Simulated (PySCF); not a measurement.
Deuteron quadrupole couplings in `[H]/P=C(/C)CC`

Species: C₄H₉P.
Cartesian coordinates in Å at the GFN2-xTB, dihedral held level; atoms count from 1:
```xyz
14
C4H9P angstrom
C     -1.2896   -1.1238   -0.3079
C     -0.7972    0.1377    0.3902
C      0.5282    0.6764   -0.0827
C      1.2538   -0.0400   -1.1743
P      1.2301    2.0608    0.5724
H     -2.2609   -1.4038    0.0944
H     -0.6075   -1.9553   -0.1488
H     -1.4015   -0.9648   -1.3773
H     -1.5522    0.9226    0.2700
H     -0.7272   -0.0594    1.4657
H      0.6614   -0.0499   -2.0898
H      1.4479   -1.0759   -0.8962
H      2.2039    0.4495   -1.3822
H      0.2088    2.3330    1.4978
```

Level: PBE0/pcSseg-1 (PySCF, non-relativistic); Q(2H) = 0.00286 b; rigid geometry, the same for H and D, with no vibrational averaging.

Question: Rank these positions by the coupling χzz of a deuteron there, largest first.
A. H12 (methyl hydrogen)
B. H10 (methylene hydrogen)
C. H14 (P–H hydrogen)

Answer: A (209 kHz), B (200 kHz), C (128 kHz).

What are Vzz, η and χzz (234.96 MHz × Q × Vzz) at all hydrogens?

| atom | bonded to | bond length (Å) | Vzz (au) | η | χzz (kHz) |
| --- | --- | --- | --- | --- | --- |
| H6 | C1 | 1.088 | 0.3148 | 0.02 | 212 |
| H7 | C1 | 1.087 | 0.3152 | 0.02 | 212 |
| H8 | C1 | 1.087 | 0.3155 | 0.02 | 212 |
| H9 | C2 | 1.096 | 0.2968 | 0.03 | 199 |
| H10 | C2 | 1.096 | 0.2969 | 0.03 | 200 |
| H11 | C4 | 1.091 | 0.3098 | 0.03 | 208 |
| H12 | C4 | 1.090 | 0.3106 | 0.03 | 209 |
| H13 | C4 | 1.089 | 0.3083 | 0.04 | 207 |
| H14 | P5 | 1.405 | 0.1907 | 0.04 | 128 |

Average by the element that carries the hydrogen.

on C: 207 kHz over 8 positions, mean bond length 1.090 Å; on P: 128 kHz over 1 position, mean bond length 1.405 Å.

How does χzz go with the bond length over the 8 C–H bonds?

A straight-line fit has a slope of -14.4 kHz for each 0.01 Å, with a correlation coefficient of -0.98, over lengths from 1.087 to 1.096 Å. The longer bonds have the smaller couplings here.

Give the 2H NMR doublet splittings at H10 for a magnetic field along the z, y and x axes of the gradient: 3χ/2, 3χ(1 + η)/4, 3χ(1 − η)/4.

With |χ| = 199.5 kHz and η = 0.035: 299, 155 and 144 kHz, to first order and without motion.

The geometry is a constrained GFN2-xTB structure with the dihedral C1–C2–C3–C4 held at 0°, isolated molecule; it need not be a minimum. GFN2-xTB bond lengths can be off by several hundredths of an ångström, more for odd bonds, and the gradients follow them. The small basis limits the accuracy of the gradients.

These values come from a run that also computed NMR shieldings. On one thread, Arm Neoverse V1 (aarch64), shared host with 32 logical CPUs at a one-minute load of 28, this took 13 s of wall time and 0.66 GiB of memory at its peak.
